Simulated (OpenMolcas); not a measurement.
# HNO (nitroxyl): a chain of runs

We compute the energy (UHF/STO-3G), then a single-point energy (CASSCF(4,4)/STO-3G), then a single-point energy (CASPT2(4,4)/STO-3G), then a single-point energy (SC-NEVPT2(4,4)/STO-3G), then a single-point energy (MRCI(4,4)/STO-3G) of HNO (nitroxyl). 

The results are computed with OpenMolcas 26.06.

2 further runs of the same task are left out: 1 for a known fault of the program, 1 set aside as unsound or not needed.

### Step 1. The structure to begin with

HNO has 3 atoms, charge 0, and is taken as a singlet. SMILES: `N=O`. One bond was lengthened or shortened from a relaxed shape.

Bond lengths: N1–O2 1.502 Å, N1–H3 1.062 Å. Angles: O2–N1–H3 112.4°.

### Step 2. The energy at UHF/STO-3G (run 1)

The input, step1.inp:

```
&gateway
baslib
$CurrDir
coord
3
angstrom
N       -0.537060       0.267019      -0.260007
O        0.768580       0.418030       0.466150
H       -0.753760      -0.745441      -0.496607
basis
STO-3G
group
NoSym
&seward
&scf
uhf
scramble
0.25
prorbitals
1 1
```

The basis set STO-3G is read from a file made from the Basis Set Exchange's data (not shown).

Launch:

```console
$ export MOLCAS_MEM=1860
$ pymolcas step1.inp > step1.log
```

Log (excerpt; [...] marks lines left out):

```text
--- Start Module: gateway ---
[...]
--- Stop Module: gateway /rc=_RC_ALL_IS_WELL_ ---
--- Start Module: seward ---
[...]
      Basis functions           11
--- Stop Module: seward /rc=_RC_ALL_IS_WELL_ ---
--- Start Module: scf ---
[...]
       Convergence after  41 Iterations
[...]
::    Total SCF energy                               -128.0801864286
[...]
      Total spin, S                                     0.6109309475
[...]
      Total electronic charge=   16.000000
      Total            charge=   -0.000000
[...]
      Dipole Moment (debye):
      Origin of the operator (angstrom)=    0.1294    0.3120    0.1069
                   X= -4.8756E-02               Y= -1.4975E+00               Z= -2.0249E-01           Total=  1.5119E+00
      Quadrupole Moment (debye*angstrom):
[...]
--- Stop Module: scf /rc=_RC_ALL_IS_WELL_ ---
[...]
```

It took 2.4 s on 1 thread of Arm Neoverse V1, shared host; peak memory 0.37 GiB.

### Step 3. The energy at CASSCF(4,4)/STO-3G (run 2)

The input, step2.inp:

```
* HNO CASSCF

&GATEWAY
 BasLib=$CurrDir
 Coord
 3
 angstrom
 N       -0.537060       0.267019      -0.260007
 O        0.768580       0.418030       0.466150
 H       -0.753760      -0.745441      -0.496607
 Basis=STO-3G
 Group=NoSym

&SEWARD

&RASSCF
 FileOrb=$CurrDir/step1.UnaOrb
 Spin=1
 Nactel=4 0 0
 Inactive=6
 Ras2=4
 OrbListing=Nothing
 OrbAppear=Compact
```

The basis set STO-3G is read from a file made from the Basis Set Exchange's data (not shown).

Launch:

```console
$ export MOLCAS_MEM=1860
$ pymolcas step2.inp > step2.log
```

Log (excerpt; [...] marks lines left out):

```text
--- Start Module: gateway ---
[...]
--- Stop Module: gateway /rc=_RC_ALL_IS_WELL_ ---
--- Start Module: seward ---
[...]
      Basis functions           11
--- Stop Module: seward /rc=_RC_ALL_IS_WELL_ ---
--- Start Module: rasscf ---
[...]
      Number of active orbitals                  4
[...]
      Spin quantum number                      0.0
[...]
      Active orbitals                            4
[...]
      Number of CSFs                            20
[...]
      Number of root(s) required                 1
[...]
      Convergence after 11 iterations
[...]
      printout of CI-coefficients larger than  0.05 for root  1
      energy=    -128.156732
      conf/sym  1111     Coeff  Weight
             1  2200  -0.89667 0.80401
             6  2020   0.37484 0.14051
            10  udud   0.15389 0.02368
            14  0202   0.13069 0.01708
            15  uudd   0.06248 0.00390
            20  0022  -0.09881 0.00976
      Natural orbitals and occupation numbers for root  1
      sym 1:   1.917729   1.670725   0.329168   0.082378
      ************************************************************************************************************************
      *                                                    Final results                                                     *
[...]
::    RASSCF root number  1 Total energy:   -128.15673183
[...]
      Total electronic charge=   16.000000
      Total            charge=   -0.000000
[...]
      Dipole Moment (debye):
      Origin of the operator (angstrom)=    0.1294    0.3120    0.1069
                   X= -8.8451E-02               Y= -1.4971E+00               Z= -2.2399E-01           Total=  1.5164E+00
      Quadrupole Moment (debye*angstrom):
[...]
--- Stop Module: rasscf /rc=_RC_ALL_IS_WELL_ ---
[...]
```

Run time: 1.8 s. Hardware: 1 thread of Arm Neoverse V1, shared host; peak memory 0.37 GiB.

### Step 4. The energy at CASPT2(4,4)/STO-3G (run 3)

The input, step3.input:

```
* HNO CASPT2
>>> EXPORT MOLCAS_PRINT=2
&GATEWAY
BASLIB
$CurrDir
COORD
3
angstrom
N       -0.537060       0.267019      -0.260007
O        0.768580       0.418030       0.466150
H       -0.753760      -0.745441      -0.496607
BASIS
STO-3G
GROUP
NoSym
&SEWARD
&RASSCF
FILEORB
$CurrDir/step2.RasOrb
SPIN
1
NACTEL
4 0 0
INACTIVE
6
RAS2
4
ORBLISTING
Nothing
ORBAPPEAR
Compact
&CASPT2
IMAGINARY
0.1
FROZEN
2
```

The basis set STO-3G is read from a file made from the Basis Set Exchange's data (not shown).

Launch:

```console
$ export MOLCAS_MEM=1860
$ pymolcas step3.input > step3.log
```

Log:

```text
--- Start Module: gateway ---

                                              &GATEWAY

                       available to each process: 1.9 GB of memory, 1 thread

 Basis Set     1 Label: N.STO-3G
 Basis set is read from library:.
 basistype.tbl is not found

 Basis Set     2 Label: O.STO-3G
 Basis set is read from library:.
 basistype.tbl is not found

 Basis Set     3 Label: H.STO-3G
 Basis set is read from library:.
 basistype.tbl is not found

++    Symmetry information:
      ---------------------

                    Character Table for C1

                             E
                    a        1  x, y, xy, Rz, z, xz, Ry, yz, Rx, I
--

++    Basis set information:
      ----------------------

      Basis set label: N.STO-3G.........

      Electronic valence basis set:
      ------------------
      Associated Effective Charge   7.000000 au
      Associated Actual Charge      7.000000 au
      Nuclear Model: Point charge

      Shell  nPrim  nBasis  Cartesian Spherical Contaminant
         s       6       2        X
         p       3       1        X

      Basis set label: O.STO-3G.........

      Electronic valence basis set:
      ------------------
      Associated Effective Charge   8.000000 au
      Associated Actual Charge      8.000000 au
      Nuclear Model: Point charge

      Shell  nPrim  nBasis  Cartesian Spherical Contaminant
         s       6       2        X
         p       3       1        X

      Basis set label: H.STO-3G.........

      Electronic valence basis set:
      ------------------
      Associated Effective Charge   1.000000 au
      Associated Actual Charge      1.000000 au
      Nuclear Model: Point charge

      Shell  nPrim  nBasis  Cartesian Spherical Contaminant
         s       3       1        X
--

++    Molecular structure info:
      -------------------------

                    ************************************************
                    **** Cartesian Coordinates / bohr, angstrom ****
                    ************************************************

     Center  Label                x              y              z                     x              y              z
        1      N1              -1.014896       0.504593      -0.491342             -0.537060       0.267019      -0.260007
        2      O2               1.452406       0.789962       0.880896              0.768580       0.418030       0.466150
        3      H3              -1.424400      -1.408679      -0.938451             -0.753760      -0.745441      -0.496607

                    ***************************************
                    *    InterNuclear Distances / bohr    *
                    ***************************************

               1 N1            2 O2            3 H3
    1 N1       0.000000
    2 O2       2.837614        0.000000
    3 H3       2.007040        4.052167        0.000000

                    *******************************************
                    *    InterNuclear Distances / angstrom    *
                    *******************************************

               1 N1            2 O2            3 H3
    1 N1       0.000000
    2 O2       1.501601        0.000000
    3 H3       1.062080        2.144315        0.000000

                    **************************************
                    *    Valence Bond Angles / degree    *
                    **************************************
                          Atom centers                 Phi
                      2 O2       1 N1       3 H3       112.40
--

            Nuclear Potential Energy             25.19686699 au

--- Stop Module: gateway /rc=_RC_ALL_IS_WELL_ ---

--- Start Module: seward ---

                                              &SEWARD

                       available to each process: 1.9 GB of memory, 1 thread

               SEWARD will generate:
                  Multipole Moment integrals up to order  2
                  Kinetic Energy integrals
                  Nuclear Attraction integrals (point charge)
                  One-Electron Hamiltonian integrals
                  Velocity integrals
                  Orbital angular momentum around (  0.2446   0.5896   0.2020 )
                  Velocity quadrupole around (  0.2446   0.5896   0.2020 )
                  Two-Electron Repulsion integrals

                   Integrals are discarded if absolute value <: 1.00E-14
                   Integral cutoff threshold is set to       <: 1.00E-16

            Nuclear Potential Energy             25.19686699 au

      Basis set specifications :
      Symmetry species         a
      Basis functions           11

--- Stop Module: seward /rc=_RC_ALL_IS_WELL_ ---

--- Start Module: rasscf ---

                                              &RASSCF

                       available to each process: 1.9 GB of memory, 1 thread

      Header of the ONEINT file:
      --------------------------

      OrdInt status: non-squared

      Cartesian coordinates in angstrom:
      -----------------------------------------------------
      No.  Label        X            Y            Z
      -----------------------------------------------------
       1   N1        -0.53706000   0.26701900  -0.26000700
       2   O2         0.76858000   0.41803000   0.46615000
       3   H3        -0.75376000  -0.74544100  -0.49660700
      -----------------------------------------------------
      Nuclear repulsion energy =   25.19686699

++    Wave function specifications:
      -----------------------------

      Number of closed shell electrons          12
      Number of electrons in active shells       4
      Max number of holes in RAS1 space          0
      Max nr of electrons in RAS3 space          0
      Number of inactive orbitals                6
      Number of active orbitals                  4
      Number of secondary orbitals               1
      Spin quantum number                      0.0
      State symmetry                             1
--

++    Orbital specifications:
      -----------------------

      Symmetry species                           1
                                                 a
      Frozen orbitals                            0
      Inactive orbitals                          6
      Active orbitals                            4
      RAS1 orbitals                              0
      RAS2 orbitals                              4
      RAS3 orbitals                              0
      Secondary orbitals                         1
      Deleted orbitals                           0
      Number of basis functions                 11
--

++    CI expansion specifications:
      ----------------------------

      Number of CSFs                            20
      Number of spin combinations               21
      Number of determinants                    36
      Number of root(s) required                 1
      Root chosen for geometry opt.              1
      CI root used                               1

      highest root included in the CI            1
      max. size of the explicit Hamiltonian     20
--

++    Optimization specifications:
      ----------------------------

      RASSCF algorithm: Conventional
      Maximum number of macro iterations       200
      Maximum number of SX iterations          100
      Threshold for RASSCF energy            1.000E-08
      Threshold for max MO rotation          1.000E-01
      Threshold for max BLB element          1.000E-04
      Level shift parameter                  5.000E-01
      Make Quasi-Newton update
--

      The MO-coefficients are taken from the file:
      step2.RasOrb
      Title: RASSCF average (pseudo-natural) orbitals

      Total molecular charge    0.00

      ************************************************************************************************************************
      *                                            Wave function control section                                             *
      ************************************************************************************************************************

                                         RASSCF iterations: Energy and convergence statistics
                                         ----------------------------------------------------

          iter iter root      energy       change     param      element    value   shift minimum  type update hh:mm:ss
 Nr of preliminary CI iterations:   1
        1   1    3    1  -128.15673183    0.00E+00   1.02E-05    3  10 1  6.26E-06   0.17   0.00    SX    NO    0:00:00
        2   1    2    1  -128.15673183   -1.04E-10  -5.87E-06    3  10 1  3.22E-06   0.17   0.00    SX    NO    0:00:00
        3   1    2    1  -128.15673183   -2.65E-11  -3.41E-06    3  10 1  1.73E-06   0.17   0.00    SX    NO    0:00:00
        4   1    2    1  -128.15673183   -8.41E-12  -2.01E-06    3  10 1  9.47E-07   0.17   0.00    SX    NO    0:00:00
      Convergence after  4 iterations
        5   1    2    1  -128.15673183   -2.90E-12  -2.01E-06    3  10 1  5.25E-07   0.17   0.00    SX    NO    0:00:00

      ************************************************************************************************************************
                                                      Wave function printout:
                       occupation of active orbitals, and spin coupling of open shells (u,d: Spin up or down)
      ************************************************************************************************************************

      Note: transformation to natural orbitals
      has been made, which may change the order of the CSFs.

      printout of CI-coefficients larger than  0.05 for root  1
      energy=    -128.156732
      conf/sym  1111     Coeff  Weight
             1  2200  -0.89667 0.80401
             6  2020   0.37484 0.14051
            10  udud   0.15389 0.02368
            14  0202   0.13070 0.01708
            15  uudd   0.06248 0.00390
            20  0022  -0.09881 0.00976

      Natural orbitals and occupation numbers for root  1
      sym 1:   1.917728   1.670725   0.329168   0.082379

      ************************************************************************************************************************
      *                                                    Final results                                                     *
      ************************************************************************************************************************

++    Final optimization conditions:
      ------------------------------

      Average CI energy                            -128.15673183
      RASSCF energy for state  1                   -128.15673183
      Super-CI energy                                -0.00000000
      RASSCF energy change                           -0.00000000
      Max change in MO coefficients               1.756E-06
      Max non-diagonal density matrix element    -2.013E-06
      Maximum BLB matrix element                  5.247E-07
      (orbital pair   3,  10 in symmetry   1)
      Norm of electronic gradient            7.258E-07
--

      Final state energy(ies):
      ------------------------

::    RASSCF root number  1 Total energy:   -128.15673183
      Von Neumann Entropy (Root   1) =  0.89287

      Mulliken population analysis for root number:  1
      -----------------------------------------------

++    Molecular charges:
      ------------------

      Mulliken charges per centre
      ---------------------------

                N1      O2      H3
      Total    7.1167  8.0249  0.8584

      N-E     -0.1167 -0.0249  0.1416

      Total electronic charge=   16.000000

      Total            charge=   -0.000000
--

      Expectation values of various properties for root number:  1
      -----------------------------------------------------------

++    Molecular properties:
      ---------------------

      Charge (e):
                      =   -0.0000
      Dipole Moment (debye):
      Origin of the operator (angstrom)=    0.1294    0.3120    0.1069
                   X= -8.8424E-02               Y= -1.4971E+00               Z= -2.2398E-01           Total=  1.5164E+00
      Quadrupole Moment (debye*angstrom):
      Origin of the operator (angstrom)=    0.1294    0.3120    0.1069
                  XX= -1.0385E+01              XY=  1.3527E+00              XZ= -4.5863E-01              YY= -9.4365E+00
                  YZ=  7.1154E-01              ZZ= -9.4114E+00
      In traceless form (debye*angstrom)
                  XX= -9.6060E-01              XY=  2.0290E+00              XZ= -6.8795E-01              YY=  4.6142E-01
                  YZ=  1.0673E+00              ZZ=  4.9918E-01
--

      Average orbitals are written to the RASORB file
      Natural orbitals for root   1 are written to the RASORB.1 file
      Spin density orbitals for root   1 are written to the SPDORB.1 file

--- Stop Module: rasscf /rc=_RC_ALL_IS_WELL_ ---

--- Start Module: caspt2 ---

                                              &CASPT2

                       available to each process: 1.9 GB of memory, 1 thread

 ###############################################################################
 ###    WARNING: User changed nr of frozen orbitals.                         ###
 ###############################################################################

++    Wave function specifications:
      -----------------------------

      Number of closed shell electrons           8
      Number of electrons in active shells       4
      Max number of holes in RAS1 space          0
      Max number of electrons in RAS3 space      0
      Number of inactive orbitals                4
      Number of active orbitals                  4
      Number of secondary orbitals               1
      Spin quantum number                      0.0
      State symmetry                             1
      Number of CSFs                            20
      Number of CASSCF root(s) available         1
      CASPT2 state passed to geometry opt.       1
      A file JOBMIX will be created
      This is a CASSCF or RASSCF reference function
--

++    Orbital specifications:
      -----------------------

      Symmetry species                           1
                                                 a
      Frozen orbitals                            2
      Inactive orbitals                          4
      Active orbitals                            4
      Secondary orbitals                         1
      Deleted orbitals                           0
      Number of basis functions                 11
--

++    CASPT2 specifications:
      ----------------------

      Type of calculation                        SS-CASPT2
      Fock operator                              state-specific
      IPEA shift                                 0.25
      Real shift                                 0.00
      Imaginary shift                            0.10
      The input orbitals will be transformed to quasi-canonical
--

--------------------------------------------------------------------------------
 Estimated memory requirements:
  POLY3 :                   250840
  RHS:                      252754
  SIGMA :                   251024
  PRPCTL:                        0
 Available workspace:    232490320

++ CASPT2 computation for group   1

********************************************************************************
 Multi-State initialization phase begins for group   1
--------------------------------------------------------------------------------
********************************************************************************
 Compute H0 matrices for state    1
--------------------------------------------------------------------------------
--------------------------------------------------------------------------------
 H0 matrices have been computed.

********************************************************************************
  CASPT2 EQUATION SOLUTION
--------------------------------------------------------------------------------
 Invalid disk address                    -8
 I/O error in DaFile_checkarg
 Unit =                    45

--- Stop Module: caspt2 /rc=-6 ---

.########################.
.# Non-zero return code #.
.########################.

    Timing: Wall=1.44 User=1.05 System=0.38
```

Wall time 1.7 s (1 thread of Arm Neoverse V1, shared host); peak memory 0.37 GiB.

The job broke off with an error.

(Part 1 of 2 ends here.)
